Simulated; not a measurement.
Geometry optimisation, RKS PBE0-D4/6-31G* in the program.

input.yaml

```yaml
crystal:
  periodic: [false, false, false]
  atoms:
    - { symbol: C, position_ang: [-0.81694, 1.35917, -0.4352] }
    - { symbol: C, position_ang: [-0.13277, 0.55256, 0.40554] }
    - { symbol: C, position_ang: [0.34738, -0.7085, -0.00592] }
    - { symbol: S, position_ang: [1.18713, -1.70787, 1.02859] }
    - { symbol: H, position_ang: [0.51591, -0.3323, 1.00312] }
    - { symbol: H, position_ang: [-1.18123, 2.32169, -0.11325] }
    - { symbol: H, position_ang: [0.06179, 0.86187, 1.42471] }
    - { symbol: H, position_ang: [0.15791, -1.02421, -1.02549] }
    - { symbol: H, position_ang: [1.40257, -2.73152, 0.17751] }
total_charge: 1
basis:
  gaussian: { orbitals: "6-31G*" }
hamiltonian:
  xc: pbe0
  dispersion: d4
relax:
  f_tol: 0.02
  max_steps: 50
```

Launched with:

```bash
$ dft run input.yaml --threads 1 --pin off --max-ram 2048MiB --backend cpu --events-out ev --progress --plain --runs-dir out
```

Task: Where does it end, and by what steps?

Result: The run converged. The force dipped under the threshold on the way, but the program's further checks kept it going. Limits of this set-up: the dipole of an ion depends on the origin. After 21 steps the energy has fallen by 6.332 eV; H5 moved furthest, 2.31 Å. Parted: C2–H5, C2–H7, C3–H5, S4–H5. Joined: H5–H7.

```csv
step,energy less start (eV),largest force component (eV/Å),accepted
0,0.0000,4.803,yes
1,-0.8515,2.593,yes
2,-1.5267,1.744,yes
3,-1.9071,1.920,yes
4,-2.4938,1.647,yes
5,-3.0658,2.193,yes
6,-3.5082,2.004,yes
7,-3.9180,2.708,yes
8,-4.6363,2.840,yes
9,-5.3527,1.785,yes
10,-5.7591,1.401,yes
11,-6.0923,0.892,yes
12,-6.2260,0.549,yes
13,-6.2550,3.197,yes
14,-6.3199,0.474,yes
15,-6.3258,0.153,yes
16,-6.3263,0.261,yes
17,-6.3314,0.044,yes
18,-6.3315,0.135,yes
19,-6.3317,0.067,yes
20,-6.3318,0.018,yes
21,-6.3319,0.019,yes
```

```xyz
9
Properties=species:S:1:pos:R:3
C -0.752 1.392 -0.582
C -0.287 0.267 -0.578
C 0.220 -1.012 -0.614
S 1.208 -1.618 0.584
H 0.837 0.931 2.904
H -1.161 2.386 -0.581
H 0.134 0.736 2.753
H -0.037 -1.652 -1.461
H 1.379 -2.839 0.035
```

Whether the end is a true minimum wasn't checked by a vibrational analysis.

The run took 68 s on 1 thread of Arm Neoverse V1 (shared host), peak memory 0.14 GiB.
